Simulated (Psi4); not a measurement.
# HBS (hydrogen boron sulfide): SCAN/cc-pVQZ (sweep point 3)

What is the vertical electron affinity of HBS (hydrogen boron sulfide) at SCAN/cc-pVQZ (sweep point 3)? 

Program for the calculation: Psi4 1.11.

## (1) Starting point

HBS has 3 atoms, charge 0, and is taken as a singlet. As SMILES, `B=S`. The shape is that of a PBE0-D4/def2-TZVP optimisation.

Bond lengths: B1–S2 1.598 Å, B1–H3 1.175 Å. Angles: S2–B1–H3 180.0°.

## (2) The energy at SCAN/cc-pVQZ (sweep point 3)

The input, input.in:

```
memory 1600 MB

molecule {
  0 1
  B     -0.07305681    -0.02751441     0.25464060
  S      0.75432198     0.27899917    -2.63293651
  H     -0.68126517    -0.25148475     2.37827702
  units bohr
  symmetry c1
}

set puream true
set scf_type pk
set dft_radial_points 99
set dft_spherical_points 590

e_tot, wfn = energy('scan/cc-pVQZ', return_wfn=True)
```

Launch:

```console
psi4 input.in input.out -n 1
```

input.out:

```text
[...]
  Running in c1 symmetry.
[...]
  Nuclear repulsion =   31.801084817391228
[...]
  Multiplicity = 1
[...]
  Nalpha       = 11
  Nbeta        = 11
[...]
    Number of basis functions: 144
[...]
   @RKS iter   1:  -423.56307276167445   -2.75593e-01   3.44493e-03 ADIIS/DIIS
[...]
   @RKS iter   7:  -423.69686377277992   -3.04033e-07   9.44916e-07 DIIS
[...]
    Orbital Energies [Eh]
    ---------------------
    Doubly Occupied:
       1A    -88.546634     2A     -7.859364     3A     -6.686606
       4A     -5.802061     5A     -5.802061     6A     -5.801770
       7A     -0.697995     8A     -0.454484     9A     -0.356931
      10A     -0.281372    11A     -0.281372
[...]
  @RKS Final Energy:  -423.69686377277992
   => Energetics <=
    Nuclear Repulsion Energy =             31.8010848173912279
    One-Electron Energy =                -646.6750916922366059
    Two-Electron Energy =                 221.2812920605529428
    DFT Exchange-Correlation Energy =     -30.1041489584874746
    Empirical Dispersion Energy =           0.0000000000000000
    VV10 Nonlocal Energy =                  0.0000000000000000
    Total Energy =                       -423.6968637727799205
[...]
 Multipole Moments:
 ------------------------------------------------------------------------------------
     Multipole            Electronic (a.u.)      Nuclear  (a.u.)        Total (a.u.)
 ------------------------------------------------------------------------------------
 L = 1.  Multiply by 2.5417464519 to convert [e a0] to [Debye]
 Dipole X            :          0.5130718           -1.0652455           -0.5521738
 Dipole Y            :          0.0525527           -0.1098396           -0.0572869
 Dipole Z            :         -0.0000000            0.0000000           -0.0000000
 Magnitude           :                                                    0.5551375
[...]
```

Wall time 37 s (1 thread of Intel Xeon at 2.70GHz, shared host); peak memory 1.4 GiB.

## (3) The doublet anion, same level

The input, calc.inp:

```
memory 1600 MB

molecule mol {
  -1 2
  B     -0.07305681    -0.02751441     0.25464060
  S      0.75432198     0.27899917    -2.63293651
  H     -0.68126517    -0.25148475     2.37827702
  units bohr
  symmetry c1
}

set basis cc-pVQZ
set reference uks
set puream true
set scf_type pk
set dft_radial_points 99
set dft_spherical_points 590
set maxiter 100

energy('scan')
print_variables()
```

Launch:

```console
psi4 -n 1 calc.inp calc.out
```

calc.out:

```text
[...]
  Running in c1 symmetry.
[...]
  Nuclear repulsion =   31.801084817391228
[...]
  Multiplicity = 2
[...]
  Nalpha       = 12
  Nbeta        = 11
[...]
    Number of basis functions: 144
[...]
   @UKS iter   1:  -423.35846030730852   -7.09803e-02   4.77979e-03 ADIIS/DIIS
[...]
   @UKS iter   9:  -423.66784735281891   -8.02623e-08   4.46013e-07 DIIS
[...]
   @S^2 Observed:                7.570922094E-01
[...]
    Orbital Energies [Eh]
    ---------------------
    Alpha Occupied:
       1A    -88.290977     2A     -7.603978     3A     -6.408441
       4A     -5.547621     5A     -5.546833     6A     -5.545856
       7A     -0.450258     8A     -0.211785     9A     -0.114119
      10A     -0.046968    11A     -0.044961    12A      0.129058
    Alpha Virtual:
      13A      0.155629    14A      0.213939    15A      0.251775
      16A      0.292083    17A      0.306326    18A      0.309129
      19A      0.328300    20A      0.422718    21A      0.424574
      22A      0.429088    23A      0.429644    24A      0.451037
      25A      0.511552    26A      0.514037    27A      0.568539
[...]
  @UKS Final Energy:  -423.66784735281891
   => Energetics <=
    Nuclear Repulsion Energy =             31.8010848173912279
    One-Electron Energy =                -652.1824242237935323
    Two-Electron Energy =                 227.0522212519158529
    DFT Exchange-Correlation Energy =     -30.3387291983324943
    Empirical Dispersion Energy =           0.0000000000000000
    VV10 Nonlocal Energy =                  0.0000000000000000
    Total Energy =                       -423.6678473528189102
[...]
 Multipole Moments:
 ------------------------------------------------------------------------------------
     Multipole            Electronic (a.u.)      Nuclear  (a.u.)        Total (a.u.)
 ------------------------------------------------------------------------------------
 L = 1.  Multiply by 2.5417464519 to convert [e a0] to [Debye]
 Dipole X            :          1.6756625           -1.0652455            0.6104169
 Dipole Y            :          0.1742234           -0.1098396            0.0643838
 Dipole Z            :         -0.0000000            0.0000000           -0.0000000
 Magnitude           :                                                    0.6138030
[...]
```

Wall time 57 s (1 thread of Intel Xeon at 2.70GHz, shared host); peak memory 1.4 GiB.

## (4) Summary of results

Level: SCAN/cc-pVQZ (sweep point 3).

| quantity | value |
| --- | --- |
| singlet HBS: total energy | -423.69686 Eh |
| singlet HBS: dipole moment | 1.41 D |
| singlet HBS: HOMO energy | -7.66 eV |
| singlet HBS: LUMO energy | -1.85 eV |
| singlet HBS: HOMO–LUMO gap | 5.81 eV |
| doublet anion: total energy | -423.66785 Eh |
| doublet anion: HOMO energy (highest over α and β) | 3.51 eV |
| doublet anion: LUMO energy (lowest over α and β) | 4.23 eV |
| doublet anion: ⟨S²⟩ | 0.757 |
| vertical electron affinity (to the doublet anion) | -0.790 eV |

In words: The anion lies 0.79 eV (76.2 kJ/mol) above the neutral: the electron isn't bound at this level, and such a value depends on the basis. Without diffuse functions anions come out too high. The HOMO (doublet anion) lies at positive energy, 3.51 eV, as semi-local functionals often give for anions; only total energies tell whether the electron is bound.
